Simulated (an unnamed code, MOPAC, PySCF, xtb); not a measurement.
Dimer: HCl (SMILES Cl) (first 2 atoms) with HCl (SMILES Cl); geometry from B3LYP-D3(BJ)/def2-TZVP, rigid monomers moved along the line of their centres of mass till Cl1···H4 is 4.48 Å.
(charge 0, multiplicity 1):
```xyz
4

Cl     0.1615     0.4701     0.0703
H     -0.6097    -0.4458    -0.3928
Cl    -1.1325    -1.7427     5.2055
H     -0.7130    -1.0972     4.1726
```

```tsv
level	interaction energy (meV)	minus MP2/CBS(aug-cc-pV(T+d)Z, aug-cc-pV(Q+d)Z) + ΔCCSD(T)/aug-cc-pV(T+d)Z	cost
GFN-FF	-8.1	6.2	-
AM1	-6.4	7.9	-
PM3	-4.2	10.2	-
GFN1-xTB	-6.2	8.1	-
HF/STO-3G (no counterpoise)	-8.5	5.9	-
BP86/6-31G* (no counterpoise)	-10.3	4.1	-
r2SCAN-D4/def2-TZVPPD	-14.3	0.0	×1
B3LYP/6-31G*	-10.5	3.8	-
B3LYP-D4/def2-TZVPPD	-13.4	0.9	×2
PBE0-D3(BJ)/def2-TZVPPD	-15.9	-1.6	×1
wB97X-V/def2-TZVPPD	-13.9	0.4	×3
SCS-MP2/aug-cc-pV(T+d)Z	-13.8	0.5	-
CCSD/aug-cc-pV(T+d)Z	-13.5	0.8	-
MP2/CBS(aug-cc-pV(T+d)Z, aug-cc-pV(Q+d)Z) + ΔCCSD(T)/aug-cc-pV(T+d)Z	-14.3	0.0	×20
```

 The comparison column counts from a level with limits of its own.

The rows run from -15.9 (PBE0-D3(BJ)/def2-TZVPPD) to -4.2 meV (PM3).

Counterpoise-corrected where a basis set is named; no monomer relaxation. Rows marked so take none.

Cores are frozen in the correlated methods. CBS(a, b) extrapolates the correlation energy as X⁻³ and adds the Hartree–Fock energy of set b. Rows in 6-31G*, STO-3G carry no dispersion term and start afresh at each structure (6-31G* with six Cartesian d functions). The state reached by AM1, PM3 isn't checked.

Run with the unnamed code (Gaussian basis) for Hartree–Fock, density functionals and correlated methods; MOPAC for AM1, PM3 (differences of heats of formation); PySCF for 6-31G* rows, STO-3G rows, the dispersion terms; xtb for the GFN methods. Each number belongs to the level named beside it.

Costs are rough ratios of core time to PBE/def2-TZVPPD (about 2.1 s over the structures, on one shared machine); a dash marks a level with no comparable run of its own.

The unnamed code is an electronic-structure program.
